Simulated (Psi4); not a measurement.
**BH5O (B(H2O)H3) at CCSD(T)/aug-cc-pVDZ**

What is the vertical ionisation energy of BH5O (B(H2O)H3) at CCSD(T)/aug-cc-pVDZ? The job is set up through a QCSchema input.

The calculation is run with Psi4 1.11.

## Step 1: The structure to begin with

BH5O: 7 atoms, total charge 0, spin state singlet. As SMILES, `[H]B([H])([H])<-O`. The coordinates come from a GFN2-xTB relaxation.

Bond lengths: B1–O2 1.700 Å, O2–H3 0.963 Å, O2–H4 0.962 Å, B1–H5 1.182 Å, B1–H6 1.191 Å, B1–H7 1.182 Å. Angles: B1–O2–H3 102.2°, B1–O2–H4 102.2°, O2–B1–H5 103.7°, O2–B1–H6 104.3°, O2–B1–H7 103.7°, H3–O2–H4 109.6°, H5–B1–H6 114.2°, H5–B1–H7 114.8°, H6–B1–H7 114.2°.

## Step 2: The energy at CCSD(T)/aug-cc-pVDZ

Input file input.json:

```json
{
 "schema_name": "qcschema_input",
 "schema_version": 1,
 "molecule": {
  "schema_name": "qcschema_molecule",
  "schema_version": 2,
  "symbols": ["B", "O", "H", "H", "H", "H", "H"],
  "geometry": [0.12812343, -0.21106351, -1.26401891, 0.19052219, -0.27710944, 1.94779741, -1.57992442, -0.26947495, 2.36686307, 0.91901161, 1.33964575, 2.35229329, 2.28679538, -0.12950293, -1.83358236, -1.02850234, 1.65602369, -1.75780434, -0.91600694, -2.10849972, -1.81152926],
  "molecular_charge": 0,
  "molecular_multiplicity": 1,
  "fix_symmetry": "c1",
  "fix_com": true,
  "fix_orientation": true
 },
 "driver": "energy",
 "model": {
  "method": "ccsd(t)",
  "basis": "aug-cc-pVDZ"
 },
 "keywords": {
  "puream": true,
  "e_convergence": 1e-09,
  "d_convergence": 1e-08,
  "scf_type": "pk",
  "num_frozen_docc": 2
 }
}
```

Started as:

```console
psi4 --qcschema input.json -n 1 --memory 1600MB
```

stdout:

```text
[...]
  Running in c1 symmetry.
[...]
  Nuclear repulsion =   38.322877333990242
[...]
  Multiplicity = 1
[...]
  Nalpha       = 9
  Nbeta        = 9
[...]
    Number of basis functions: 91
[...]
   @RHF iter   1:  -102.35509917463931   -6.78203e-01   4.17536e-03 DIIS/ADIIS
[...]
   @RHF iter  11:  -102.43726557330569   -2.04636e-12   2.42077e-09 DIIS
[...]
    Orbital Energies [Eh]
    ---------------------
    Doubly Occupied:
       1A    -20.671982     2A     -7.559403     3A     -1.459879
       4A     -0.822117     5A     -0.750451     6A     -0.664061
       7A     -0.566773     8A     -0.440780     9A     -0.434009
[...]
  @RHF Final Energy:  -102.43726557330569
   => Energetics <=
    Nuclear Repulsion Energy =             38.3228773339902418
    One-Electron Energy =                -214.7813750040813829
    Two-Electron Energy =                  74.0212320967854396
    Total Energy =                       -102.4372655733056945
[...]
 Multipole Moments:
 ------------------------------------------------------------------------------------
     Multipole            Electronic (a.u.)      Nuclear  (a.u.)        Total (a.u.)
 ------------------------------------------------------------------------------------
 L = 1.  Multiply by 2.5417464519 to convert [e a0] to [Debye]
 Dipole X            :         -2.1908843            1.8461680           -0.3447164
 Dipole Y            :          3.3324468           -2.7840012            0.5484455
 Dipole Z            :         -7.0893562            8.5785251            1.4891689
 Magnitude           :                                                    1.6239600
[...]
      * MP2 total energy                      = -102.765839731744336
[...]
      * CCSD total energy                     = -102.795308481758198
[...]
      * CCSD(T) total energy                  = -102.803879082800734
[...]
```

The result, in JSON:

```text
{
 "driver": "energy",
 "model": {
  "method": "ccsd(t)",
  "basis": "aug-cc-pVDZ"
 },
 "success": true,
 "return_result": -102.80387908280073,
 "properties": {
  "calcinfo_nbasis": 91,
  "calcinfo_nmo": 91,
  "calcinfo_nalpha": 9,
  "calcinfo_nbeta": 9,
  "calcinfo_natom": 7,
  "nuclear_repulsion_energy": 38.32287733399024,
  "return_energy": -102.80387908280073,
  "scf_one_electron_energy": -214.78137500408138,
  "scf_two_electron_energy": 74.02123209678544,
  "scf_dipole_moment": [-0.3447163847507646, 0.5484455246145497, 1.4891689107317134],
  "scf_total_energy": -102.4372655733057,
  "scf_iterations": 11,
  "mp2_same_spin_correlation_energy": -0.07221481707368993,
  "mp2_opposite_spin_correlation_energy": -0.2563593413650445,
  "mp2_singles_energy": -8.669754616561734e-25,
  "mp2_doubles_energy": -0.32857415843873444,
  "mp2_correlation_energy": -0.32857415843873444,
  "mp2_total_energy": -102.76583973174434,
  "ccsd_same_spin_correlation_energy": -0.06666811817536317,
  "ccsd_opposite_spin_correlation_energy": -0.29137479027723273,
  "ccsd_singles_energy": 0.0,
  "ccsd_doubles_energy": -0.3580429084525959,
  "ccsd_correlation_energy": -0.35804290845259623,
  "ccsd_total_energy": -102.7953084817582,
  "ccsd_iterations": 16,
  "ccsd_prt_pr_correlation_energy": -0.36661350949513355,
  "ccsd_prt_pr_total_energy": -102.80387908280073
 }
}
```

Run time: 22 s. Hardware: 1 thread of Intel Xeon at 2.60GHz (Ice Lake), shared host; peak memory 0.88 GiB.

## Step 3: The doublet cation, same level

Input file job.json:

```json
{
 "schema_name": "qcschema_input",
 "schema_version": 1,
 "molecule": {
  "schema_name": "qcschema_molecule",
  "schema_version": 2,
  "symbols": ["B", "O", "H", "H", "H", "H", "H"],
  "geometry": [0.12812343, -0.21106351, -1.26401891, 0.19052219, -0.27710944, 1.94779741, -1.57992442, -0.26947495, 2.36686307, 0.91901161, 1.33964575, 2.35229329, 2.28679538, -0.12950293, -1.83358236, -1.02850234, 1.65602369, -1.75780434, -0.91600694, -2.10849972, -1.81152926],
  "molecular_charge": 1,
  "molecular_multiplicity": 2,
  "fix_symmetry": "c1"
 },
 "driver": "energy",
 "model": {
  "method": "ccsd(t)",
  "basis": "aug-cc-pVDZ"
 },
 "keywords": {
  "reference": "uhf",
  "puream": true,
  "e_convergence": 1e-09,
  "d_convergence": 1e-08,
  "scf_type": "pk",
  "num_frozen_docc": 2,
  "maxiter": 200
 }
}
```

Started as:

```console
psi4 --qcschema job.json -n 1 --memory 1600MB
```

stdout:

```text
[...]
  Running in c1 symmetry.
[...]
  Nuclear repulsion =   38.322877333990242
[...]
  Multiplicity = 2
[...]
  Nalpha       = 9
  Nbeta        = 8
[...]
    Number of basis functions: 91
[...]
   @UHF iter   1:  -101.97152763678828   -2.94632e-01   3.52219e-03 ADIIS/DIIS
[...]
   @UHF iter  19:  -102.05049090954540   -1.79938e-10   8.16007e-09 DIIS
[...]
   @S^2 Observed:                7.653771621E-01
[...]
    Orbital Energies [Eh]
    ---------------------
    Alpha Occupied:
       1A    -20.923565     2A     -7.909520     3A     -1.706680
       4A     -1.086998     5A     -1.063048     6A     -0.952874
       7A     -0.858103     8A     -0.820309     9A     -0.757108
    Alpha Virtual:
      10A     -0.137542    11A     -0.092782    12A     -0.089864
      13A     -0.070338    14A     -0.052574    15A     -0.045927
      16A     -0.038449    17A     -0.027570    18A     -0.018688
      19A     -0.001386    20A      0.013718    21A      0.019395
      22A      0.043878    23A      0.074139    24A      0.080793
      25A      0.092721    26A      0.103011    27A      0.103405
[...]
  @UHF Final Energy:  -102.05049090954540
   => Energetics <=
    Nuclear Repulsion Energy =             38.3228773339902418
    One-Electron Energy =                -209.6486553627491389
    Two-Electron Energy =                  69.2752871192134876
    Total Energy =                       -102.0504909095454025
  UHF NO Occupations:
  HONO-2 :    7  A 1.9984648
  HONO-1 :    8  A 1.9940464
[...]
 Multipole Moments:
 ------------------------------------------------------------------------------------
     Multipole            Electronic (a.u.)      Nuclear  (a.u.)        Total (a.u.)
 ------------------------------------------------------------------------------------
 L = 1.  Multiply by 2.5417464519 to convert [e a0] to [Debye]
 Dipole X            :         -0.1539596           -0.4776434           -0.6316030
 Dipole Y            :          0.2810750            0.7347283            1.0158034
 Dipole Z            :          0.5249985           -0.7181296           -0.1931311
 Magnitude           :                                                    1.2116429
[...]
      * MP2 total energy                      = -102.354248481314741
[...]
      * CCSD total energy                     = -102.382757347623098
[...]
      * CCSD(T) total energy                     = -102.391617057293516
[...]
```

The result, in JSON:

```text
{
 "driver": "energy",
 "model": {
  "method": "ccsd(t)",
  "basis": "aug-cc-pVDZ"
 },
 "success": true,
 "return_result": -102.39161705729352,
 "properties": {
  "calcinfo_nbasis": 91,
  "calcinfo_nmo": 91,
  "calcinfo_nalpha": 9,
  "calcinfo_nbeta": 8,
  "calcinfo_natom": 7,
  "nuclear_repulsion_energy": 38.32287733399024,
  "return_energy": -102.39161705729352,
  "scf_one_electron_energy": -209.64865536274914,
  "scf_two_electron_energy": 69.27528711921349,
  "scf_dipole_moment": [-0.6316030135593369, 1.0158033578909136, -0.19313109912450566],
  "scf_total_energy": -102.0504909095454,
  "scf_iterations": 19,
  "mp2_same_spin_correlation_energy": -0.06883479427345739,
  "mp2_opposite_spin_correlation_energy": -0.2349227774912152,
  "mp2_singles_energy": -1.8271098702994853e-24,
  "mp2_doubles_energy": -0.3037575717646726,
  "mp2_correlation_energy": -0.3037575717646726,
  "mp2_total_energy": -102.35424848131474,
  "ccsd_same_spin_correlation_energy": -0.06348832818978031,
  "ccsd_opposite_spin_correlation_energy": -0.26877810988326095,
  "ccsd_singles_energy": 7.364107283715642e-16,
  "ccsd_doubles_energy": -0.33226643807304124,
  "ccsd_correlation_energy": -0.3322664380730405,
  "ccsd_total_energy": -102.3827573476231,
  "ccsd_iterations": 29,
  "ccsd_prt_pr_correlation_energy": -0.34112614774345357,
  "ccsd_prt_pr_total_energy": -102.39161705729352
 }
}
```

Run time: 80 s. Hardware: 1 thread of Intel Xeon at 2.60GHz (Ice Lake), shared host; peak memory 0.93 GiB.

## Step 4: Results

At CCSD(T)/aug-cc-pVDZ, 2 core orbitals frozen:

| quantity | value |
| --- | --- |
| singlet BH5O: total energy | -102.80388 Eh |
| singlet BH5O: HOMO energy (Hartree–Fock orbitals) | -11.81 eV |
| singlet BH5O: LUMO energy (Hartree–Fock orbitals) | 0.55 eV |
| singlet BH5O: HOMO–LUMO gap (Hartree–Fock orbitals) | 12.36 eV |
| singlet BH5O: correlation energy (2 core orbitals frozen) | -366.6 mEh |
| singlet BH5O: (T) correction | -8.57 mEh |
| singlet BH5O: T1 diagnostic | 0.010 |
| doublet cation: total energy | -102.39162 Eh |
| doublet cation: HOMO energy (Hartree–Fock orbitals) (highest over α and β) | -19.68 eV |
| doublet cation: LUMO energy (Hartree–Fock orbitals) (lowest over α and β) | -9.33 eV |
| doublet cation: correlation energy (2 core orbitals frozen) | -341.1 mEh |
| doublet cation: (T) correction | -8.86 mEh |
| doublet cation: ⟨S²⟩ of the reference determinant | 0.765 |
| doublet cation: T1 diagnostic | 0.031 |
| vertical ionisation energy (to the doublet cation) | 11.218 eV |

What this shows: Removing an electron at fixed nuclei costs 11.22 eV (259 kcal/mol). The triples (singlet BH5O) make up 2.3 % of the correlation energy. The triples (doublet cation) make up 2.6 % of the correlation energy.
